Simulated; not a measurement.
Input for the program: R-CCSD(T)/aug-cc-pV(Q+d)Z on CHN (SMILES C#N). Files ending in .json are basis or fitting sets from the Basis Set Exchange.

Input:
```yaml
crystal:
  periodic: [false, false, false]
  atoms:
    - {symbol: C, position_ang: [-0.10278605, 0.99551745, 3.05019412]}
    - {symbol: N, position_ang: [-0.16310760, 0.34697049, 2.10989060]}
    - {symbol: H, position_ang: [-0.04639318, 1.60010089, 3.92788695]}
basis:
  gaussian:
    orbitals: aug-cc-pV_Q+d_Z.json
magnetization: {spin_polarized: false}
correlation: {method: ccsd_t, electrons: outside_noble_gas}
scf: {lower_state_search: off}
```

Output:

```
WARN dft: RAYON_NUM_THREADS=2 ignored (pool sized by the plan → 2); use --threads N
Functional definition: HF
these checks for a lower state are left out or cut short: stability, starts, cluster_reference, orbital_swaps, neighbouring_geometries, increment
integrals: 0.91 GiB planned
1244 factors; integrals over basis functions are off by at most 5.4e-4 eV
mean field: 0.51 GiB planned
mean field evaluation 1: about -2526.3904 eV, gradient 2.9e1 eV
mean field evaluation 2: about -2526.3908 eV, gradient 2.9e1 eV
mean field evaluation 4: about -2528.3327 eV, gradient 2.9e0 eV
mean field evaluation 8: about -2528.3658 eV, gradient 1.4e-4 eV
mean field -2528.36584396 eV, -92.9157309775 hartree, gradient 2.2e-6 eV, S^2 0.000000; 0 other end points of the search recorded, 0 dependent functions left out
2 core orbitals not correlated
reference -2528.36584396 eV, -92.9157309775 hartree; 5, 5 occupied and 199, 199 virtual orbitals, 1244 factors
second order -10.01911548 eV of doubles, -0.00000000 eV of singles
coupled cluster: 1.83 GiB planned
cycle   1  -9.61820340 eV  change    4.0e-1 eV  update   8.1e-2
cycle   2  -9.94711796 eV  change   -3.3e-1 eV  update   2.5e-2
cycle   3  -10.01368371 eV  change   -6.7e-2 eV  update   1.1e-2
cycle   4  -10.01253325 eV  change    1.2e-3 eV  update   2.7e-3
cycle   5  -10.01534942 eV  change   -2.8e-3 eV  update   1.1e-3
cycle   6  -10.01589110 eV  change   -5.4e-4 eV  update   2.4e-4
cycle   7  -10.01588823 eV  change    2.9e-6 eV  update   6.9e-5
cycle   8  -10.01592574 eV  change   -3.8e-5 eV  update   1.8e-5
cycle   9  -10.01593746 eV  change   -1.2e-5 eV  update   5.8e-6
perturbative correction -0.52475145 eV, -0.0192842600 hartree
Total energy: -2538.90653287 eV, -93.3030941503 hartree
Checks for a lower state left out: stability, starts, cluster_reference, orbital_swaps, neighbouring_geometries, increment
```

Self-consistency was reached.

Cost: very roughly 30 core-seconds.
